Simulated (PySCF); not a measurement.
**C2H5O− (ethanolate): levels of theory compared**

We compute a comparison of 4 runs (BLYP/def2-SVPD, M06-L/def2-SVPD, PBE0/def2-SVPD, wB97M-V/def2-SVPD) of C2H5O− (ethanolate). Input form: a Python script.

The calculation is run with PySCF 2.14.0.

1 further run of the same task is left out (set aside as unsound or not needed).

### Step 1. The system as given

The species is C2H5O− (8 atoms), meant as a singlet with charge -1. SMILES: `CC[O-]`. The shape is that of a PBE0-D4/def2-TZVPD optimisation.

Bond lengths: C1–C2 1.548 Å, C2–O3 1.325 Å, C1–H4 1.103 Å, C1–H5 1.097 Å, C1–H6 1.097 Å, C2–H7 1.138 Å, C2–H8 1.138 Å. Some angles: C1–C2–O3 114.4°, C1–C2–H7 104.5°, C1–C2–H8 104.5°, O3–C2–H7 114.8°, O3–C2–H8 114.8°, C2–C1–H4 112.2°, C2–C1–H5 109.5°, C2–C1–H6 109.5°, H7–C2–H8 102.5°, H4–C1–H5 108.9°.

### Step 2. The energy at BLYP/def2-SVPD (run 1)

The input, run.py:

```python
from pyscf import gto, dft

molecule = gto.M(
    atom='''
C     -0.832765     1.088652    -0.487568
C      0.860940    -1.084287     0.495014
O      3.205845    -0.398487     1.045491
H     -2.766106     0.442895    -0.923717
H      0.006425     1.902406    -2.199244
H     -0.931049     2.590266     0.937871
H      0.698197    -2.615362    -1.005958
H     -0.241469    -1.926122     2.138074
''',
    verbose=3,
    max_memory=1860,
    charge=-1,
    unit='bohr',
    basis='def2-svpd',
)

ks = dft.RKS(molecule, xc='blyp')
ks.grids.level = 5
ks.conv_tol = 1e-10
ks.kernel()
if not ks.converged:
    ks = ks.newton().run(ks.mo_coeff, ks.mo_occ)

etot = ks.e_tot
print(f'total energy: {etot:.8f} hartree')
```

Command:

```bash
$ OMP_NUM_THREADS=1 python run.py
```

The log of the run:

```text
converged SCF energy = -154.265247643109
total energy: -154.26524764 hartree
```

Wall time 20 s (1 thread of Arm Neoverse V1, shared host); peak memory 0.52 GiB.

### Step 3. A single-point energy at M06-L/def2-SVPD (run 2)

The input, input.xyz:

```xyz
8

C     -0.440680     0.576090    -0.258010
C      0.455590    -0.573780     0.261950
O      1.696460    -0.210870     0.553250
H     -1.463760     0.234370    -0.488810
H      0.003400     1.006710    -1.163790
H     -0.492690     1.370710     0.496300
H      0.369470    -1.383990    -0.532330
H     -0.127780    -1.019260     1.131420
```

The input, calc.py:

```python
from pyscf import gto, dft

mol = gto.M(
    atom='input.xyz',
    verbose=3,
    max_memory=1860,
    charge=-1,
    basis='def2-svpd',
)

mf = dft.RKS(mol)
mf.xc = 'm06-l'
mf.conv_tol = 1e-10
mf.grids.level = 5
mf.kernel()
if not mf.converged:
    mf = mf.newton().run(mf.mo_coeff, mf.mo_occ)

energy = mf.e_tot
print(f'total energy: {energy:.8f} hartree')
```

Command:

```bash
$ OMP_NUM_THREADS=1 python calc.py
```

The log of the run:

```text
converged SCF energy = -154.292644561098
total energy: -154.29264456 hartree
```

It took 55 s on 1 thread of Arm Neoverse V1, shared host; peak memory 0.57 GiB.

Run 3 isn't shown in full; the table further down has it.

### Step 4. The energy at wB97M-V/def2-SVPD (run 4)

The input, run.py:

```python
from pyscf import gto, dft

mol = gto.M(
    atom='''
C     -0.440680     0.576090    -0.258010
C      0.455590    -0.573780     0.261950
O      1.696460    -0.210870     0.553250
H     -1.463760     0.234370    -0.488810
H      0.003400     1.006710    -1.163790
H     -0.492690     1.370710     0.496300
H      0.369470    -1.383990    -0.532330
H     -0.127780    -1.019260     1.131420
''',
    max_memory=1860,
    charge=-1,
    basis='def2-svpd',
    spin=0,
    verbose=3,
)

mf = dft.RKS(mol, xc='wb97m-v')
mf.grids.level = 5
mf.conv_tol = 1e-10
mf.nlcgrids.level = 1
mf.kernel()
if not mf.converged:
    mf = mf.newton().run(mf.mo_coeff, mf.mo_occ)

etot = mf.e_tot
print('E = %.10f Eh' % etot)
```

Command:

```bash
$ OMP_NUM_THREADS=1 python run.py
```

The log of the run:

```text
converged SCF energy = -154.243566677707
E = -154.2435666777 Eh
```

It took 1.7 min on 1 thread of Arm Neoverse V1, shared host; peak memory 0.57 GiB.

### Step 5. The series

```csv
run,level,nlc grid,energy (Eh),HOMO energy (eV),LUMO energy (eV),HOMO–LUMO gap (eV),wall time
1,BLYP/def2-SVPD,–,-154.265248,1.77,4.43,2.66,20 s
2,M06-L/def2-SVPD,–,-154.292645,1.80,5.45,3.65,55 s
3,PBE0/def2-SVPD,–,-154.142161,0.46,5.07,4.61,22 s
4,wB97M-V/def2-SVPD,1,-154.243567,-1.90,6.07,7.97,1.7 min
```

### Step 6. Results

| quantity | value |
| --- | --- |
| run 4: total energy | -154.24357 Eh |
| run 4: HOMO energy | -1.90 eV |
| run 4: LUMO energy | 6.07 eV |
| run 4: HOMO–LUMO gap (to an unbound level, set by the basis) | 7.97 eV |

The HOMO–LUMO gap runs from 2.66 eV (BLYP/def2-SVPD) to 7.97 eV (wB97M-V/def2-SVPD). The empty levels of an anion lie above zero and hang on the basis. Totals of different functionals can't be ranked against each other. In runs 1, 2, 3 the HOMO lies above zero, so the outermost electron may be held by the basis alone. All runs together took 3.3 min, the longest 1.7 min.
